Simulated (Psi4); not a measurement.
# H2O3 (trioxidane) at BHLYP/cc-pVTZ

What is the energy change on altering one bond length of H2O3 (trioxidane) at BHLYP/cc-pVTZ? Input form: a Python script.

Program for the calculation: Psi4 1.11.

### 1 The system as given

H2O3: 5 atoms, total charge 0, spin state singlet. As SMILES, `OOO`. Geometry: relaxed at PBE0-D4/def2-TZVP. This is one conformer, not always the lowest.

Bond lengths: O1–O2 1.402 Å, O2–O3 1.402 Å, O1–H4 0.969 Å, O3–H5 0.969 Å. Angles: O1–O2–O3 107.8°, O2–O1–H4 102.4°, O2–O3–H5 102.4°.

### 2 The energy at BHLYP/cc-pVTZ

Contents of h2o3.xyz:

```xyz
5
H2O3
O     -0.181130     1.089000    -0.266140
O      0.631550    -0.044720    -0.410060
O      0.061330    -1.080520     0.343910
H     -0.888310     0.920970    -0.906370
H      0.376540    -0.884730     1.238650
```

Contents of calc.py:

```python
import psi4

psi4.set_memory('2200 MB')
psi4.set_num_threads(1)
psi4.core.set_output_file('h2o3.out', False)

with open('h2o3.xyz') as f:
    atoms = ''.join(f.readlines()[2:])
molecule = psi4.geometry('0 1\n' + atoms + 'symmetry c1\nno_reorient\nno_com')

psi4.set_options({
    'basis': 'cc-pVTZ',
    'puream': True,
    'e_convergence': 1e-09,
    'd_convergence': 1e-08,
    'scf_type': 'pk',
    'dft_radial_points': 99,
    'dft_spherical_points': 590,
})

energy_value = psi4.energy("bhhlyp")
print('E =', round(energy_value, 9))
```

Started as:

```bash
$ python calc.py
```

h2o3.out:

```text
[...]
  Running in c1 symmetry.
[...]
  Nuclear repulsion =   80.017886790618761
[...]
  Multiplicity = 1
[...]
  Nalpha       = 13
  Nbeta        = 13
[...]
    Number of basis functions: 118
[...]
   @RKS iter   1:  -226.56707329563696   -6.07818e-01   4.38050e-03 DIIS/ADIIS
[...]
   @RKS iter  12:  -226.65734005714319   -2.67164e-12   3.35530e-09 DIIS
[...]
    Orbital Energies [Eh]
    ---------------------
    Doubly Occupied:
       1A    -19.813331     2A    -19.757150     3A    -19.757138
       4A     -1.348547     5A     -1.174768     6A     -0.961604
       7A     -0.674268     8A     -0.585224     9A     -0.579328
      10A     -0.537294    11A     -0.410051    12A     -0.405995
      13A     -0.382550
[...]
  @RKS Final Energy:  -226.65734005714319
   => Energetics <=
    Nuclear Repulsion Energy =             80.0178867906187605
    One-Electron Energy =                -470.7438886474036508
    Two-Electron Energy =                 177.7271293928665159
    DFT Exchange-Correlation Energy =     -13.6584675932248221
    Empirical Dispersion Energy =           0.0000000000000000
    VV10 Nonlocal Energy =                  0.0000000000000000
    Total Energy =                       -226.6573400571431876
[...]
 Multipole Moments:
 ------------------------------------------------------------------------------------
     Multipole            Electronic (a.u.)      Nuclear  (a.u.)        Total (a.u.)
 ------------------------------------------------------------------------------------
 L = 1.  Multiply by 2.5417464519 to convert [e a0] to [Debye]
 Dipole X            :         -7.1154741            6.7694336           -0.3460405
 Dipole Y            :          0.5038942           -0.4793857            0.0245085
 Dipole Z            :          4.6202584           -4.3955786            0.2246798
 Magnitude           :                                                    0.4133107
[...]
```

On the terminal:

```text
E = -226.657340057
```

Wall time 13 s (1 thread of AMD EPYC 9B45 (Zen 5), shared host); peak memory 0.69 GiB.

### 3 The distorted shape: energy and gradient at BHLYP/cc-pVTZ

Contents of calc.py:

```python
import psi4

psi4.set_memory('2200 MB')
psi4.set_num_threads(1)
psi4.core.set_output_file('run.log', False)

geom = psi4.geometry("""
0 1
O     -0.18062758     2.35156196    -0.71668241
O      1.35511505     0.20914166    -0.98865180
O      0.11589690    -2.04188687     0.64989571
H     -1.51700410     2.03403128    -1.92654177
H      0.71155747    -1.67189739     2.34070926
units au
symmetry c1
no_reorient
no_com
""")

options = {'basis': 'cc-pVTZ', 'puream': True, 'e_convergence': 1e-09, 'd_convergence': 1e-08, 'scf_type': 'pk', 'dft_radial_points': 99, 'dft_spherical_points': 590}
psi4.set_options(options)

e_tot, wfn = psi4.gradient("bhhlyp", return_wfn=True)
psi4.oeprop(wfn, "DIPOLE", "LOWDIN_CHARGES", "MULLIKEN_CHARGES", title="BHHLYP")
print('gradient / Eh bohr^-1')
print(e_tot.np.round(6))
print(f'energy = {wfn.energy():.10f} Eh')
for k, v in sorted(psi4.core.scalar_variables().items()):
    print(f'{k:45s} {v:18.10f}')
```

Started as:

```bash
$ python calc.py
```

run.log (excerpt; [...] marks lines left out):

```text
[...]
  Running in c1 symmetry.
[...]
  Nuclear repulsion =   75.398031125481339
[...]
  Multiplicity = 1
[...]
  Nalpha       = 13
  Nbeta        = 13
[...]
    Number of basis functions: 118
[...]
   @RKS iter   1:  -226.53237235562781   -8.45604e-01   4.63491e-03 DIIS/ADIIS
[...]
   @RKS iter  12:  -226.63733821027162   -2.48974e-11   9.62488e-09 DIIS
[...]
  @RKS Final Energy:  -226.63733821027162
   => Energetics <=
    Nuclear Repulsion Energy =             75.3980311254813387
    One-Electron Energy =                -461.6465388199396216
    Two-Electron Energy =                 173.2230060020307860
    DFT Exchange-Correlation Energy =     -13.6118365178441145
    Empirical Dispersion Energy =           0.0000000000000000
    VV10 Nonlocal Energy =                  0.0000000000000000
    Total Energy =                       -226.6373382102716221
[...]
  -Total Gradient:
     Atom            X                  Y                   Z
    ------   -----------------  -----------------  -----------------
       1       -0.006321914093     0.027362871471     0.008361109760
       2        0.040841601290     0.030653733517    -0.045517538440
       3       -0.025253868877    -0.051173001916     0.031008265420
       4       -0.008494674641    -0.001549080089    -0.007862662853
       5       -0.000771715696    -0.005295677788     0.014010772156
[...]
 Multipole Moments:
 ------------------------------------------------------------------------------------
     Multipole            Electronic (a.u.)      Nuclear  (a.u.)        Total (a.u.)
 ------------------------------------------------------------------------------------
 L = 1.  Multiply by 2.5417464519 to convert [e a0] to [Debye]
 Dipole X            :         -9.8890249            9.5176283           -0.3713966
 Dipole Y            :         -4.3525345            4.5126679            0.1601334
 Dipole Z            :          8.2040784           -8.0293405            0.1747379
 Magnitude           :                                                    0.4405808
[...]
  Mulliken Charges: (a.u.)
   Center  Symbol    Alpha    Beta     Spin     Total
       1     O     4.09269  4.09269  0.00000 -0.18538
       2     O     4.02779  4.02779  0.00000 -0.05558
       3     O     4.13280  4.13280  0.00000 -0.26560
[...]
```

Standard output:

```text
gradient / Eh bohr^-1
[[-0.006322  0.027363  0.008361]
 [ 0.040842  0.030654 -0.045518]
 [-0.025254 -0.051173  0.031008]
 [-0.008495 -0.001549 -0.007863]
 [-0.000772 -0.005296  0.014011]]
energy = -226.6373382103 Eh
CURRENT ENERGY                                   -226.6373382103
CURRENT REFERENCE ENERGY                         -226.6373382103
DD SOLVATION ENERGY                                 0.0000000000
DFT FUNCTIONAL TOTAL ENERGY                      -226.6373382103
DFT TOTAL ENERGY                                 -226.6373382103
DFT VV10 ENERGY                                     0.0000000000
DFT XC ENERGY                                     -13.6118365178
GRID ELECTRONS ALPHA                               13.0000000741
GRID ELECTRONS BETA                                13.0000000741
GRID ELECTRONS TOTAL                               26.0000001481
NUCLEAR REPULSION ENERGY                           75.3980311255
ONE-ELECTRON ENERGY                              -461.6465388199
PCM POLARIZATION ENERGY                             0.0000000000
PE ENERGY                                           0.0000000000
SCF ITERATION ENERGY                             -226.6373382103
SCF ITERATIONS                                     12.0000000000
SCF TOTAL ENERGY                                 -226.6373382103
TWO-ELECTRON ENERGY                               173.2230060020
XC GRID RADIAL POINTS                              99.0000000000
XC GRID SPHERICAL POINTS                          590.0000000000
XC GRID TOTAL POINTS                           282057.0000000000
```

Run time: 19 s. Hardware: 1 thread of AMD EPYC 9B45 (Zen 5), shared host; peak memory 0.7 GiB.

### 4 Outcome

Level: BHLYP/cc-pVTZ.

```
                                                         quantity          value
                                        first shape: total energy  -226.65734 Eh
                                       first shape: dipole moment         1.05 D
                                         first shape: HOMO energy      -10.41 eV
                                         first shape: LUMO energy        1.62 eV
                                       first shape: HOMO–LUMO gap       12.03 eV
                                    distorted shape: total energy  -226.63734 Eh
                                   distorted shape: dipole moment         1.12 D
                                     distorted shape: HOMO energy      -10.84 eV
                                     distorted shape: LUMO energy       -0.40 eV
                                   distorted shape: HOMO–LUMO gap       10.44 eV
                        distorted shape: largest force on an atom     3.518 eV/Å
energy change with the O2–O3 bond stretched from 1.402 to 1.613 Å       0.544 eV
```

What this shows: With the O2–O3 bond stretched from 1.402 to 1.613 Å the energy rises by 0.54 eV (12.6 kcal/mol). The first shape isn't relaxed at this level, so the change isn't measured from a minimum.
